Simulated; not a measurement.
**Counterpoise correction, worked out**

The pair of Cl₂ (SMILES ClCl, atoms 1–2) and CH₃F (SMILES CF, atoms 3–7), both closed shells, in one local arrangement (a lower one may exist), relaxed at PBE0-D4/def2-TZVP:

Cl1  (-0.279, 0.094, -4.055)
Cl2  (-0.146, -0.502, -2.165)
C3  (0.087, 0.138, 1.276)
F4  (0.046, -1.057, 0.585)
H5  (0.962, 0.704, 0.952)
H6  (0.153, -0.079, 2.344)
H7  (-0.823, 0.701, 1.063)
(Å)

Basis: def2-TZVPPD; cores frozen in the correlated methods.

MP2 total energies in eV:

| system | geometry | basis functions | energy |
| --- | --- | --- | --- |
| pair | pair | all | -28814.37380 |
| Cl₂ | as in the pair | all (partner as ghosts) | -25017.25990 |
| CH₃F | as in the pair | all (partner as ghosts) | -3797.03121 |
| Cl₂ | as in the pair | its own | -25017.23548 |
| CH₃F | as in the pair | its own | -3797.02539 |
| Cl₂ | free (PBE0-D4 minimum) | its own | -25017.23533 |
| CH₃F | free (PBE0-D4 minimum) | its own | -3797.02355 |

(1) Work out the interaction energy with and without the counterpoise correction, the superposition error, and the binding energy from the relaxed fragments.

T1 diagnostic: at most 0.011.

Results:

(1) Without correction: -28814.37380 − (-25017.23548) − (-3797.02539) = -0.11293 eV.
With correction (each fragment in the whole basis): -28814.37380 − (-25017.25990) − (-3797.03121) = -0.08269 eV = -1.91 kcal/mol.
The superposition error is the difference, 0.03024 eV, 27 % of the uncorrected value: each fragment borrows its partner's functions.
Deformation from the free shapes: -0.00015 eV for Cl₂ and -0.00184 eV for CH₃F (a small negative value is possible, since the free shapes are minima of another method).
Binding energy from relaxed fragments: -0.08269 + (-0.00015) + (-0.00184) = -0.08468 eV = -1.95 kcal/mol (electronic, without zero-point energy; negative means bound). For comparison, the corrected interaction energy by CCSD(T) at an estimated basis limit (MP2 extrapolated from triple and quadruple zeta, plus CCSD(T) − MP2 in triple zeta) is -0.087 eV.

For scale, one of the runs: CCSD(T)/def2-TZVPPD, 230 basis functions, launched by `dft run in.yaml --threads 4 --pin off --events-out ev --progress --plain --max-ram 9574MiB`. Hardware: 4 CPU threads of an AMD EPYC 9R45, shared host. Wall time 23 s; peak host memory 3.8 GiB.
